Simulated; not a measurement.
`N=C1C=CS1`. Total charge 0; spin multiplicity 1.

```xyz
8

N    -1.616    1.002    0.446
C    -0.608    0.292    0.270
C     0.439    0.250   -0.756
C     1.144   -0.768   -0.244
S     0.168   -1.125    1.193
H    -2.143    0.760    1.282
H     0.570    0.864   -1.635
H     2.046   -1.276   -0.555
```

(1) What are the harmonic wavenumbers in cm⁻¹ at PBE0-D4/def2-TZVP (finite differences of forces, unscaled)? (Estimate.)

(2) Is this a minimum?

(3) Give the ideal-gas thermochemistry at 298.15 K and 1 bar (rigid rotor, harmonic oscillator; point group Cs, symmetry number 1).

Answers

(1) The calculation gave: 246, 353, 559, 618, 652, 755, 806, 863, 933, 983, 1066, 1167, 1295, 1590, 1807, 3237, 3264, 3522.

(2) Yes, all 18 modes are real.

(3) Zero-point energy 141.9 kJ/mol; H(298) − E = 156.2 kJ/mol; entropy 293.0 J/(mol·K), of which translation 164.3, rotation 106.9, vibration 21.8; G(298) − E = 68.9 kJ/mol.

Wall times of runs on this molecule (8 atoms): PBE0-D4/def2-TZVP relaxation, 41 s; PBE0-D4/def2-TZVP vibrational analysis, 2.6 min. They ran on 2 threads of Arm Neoverse V1. The hosts were shared with other jobs. The program was a development build.
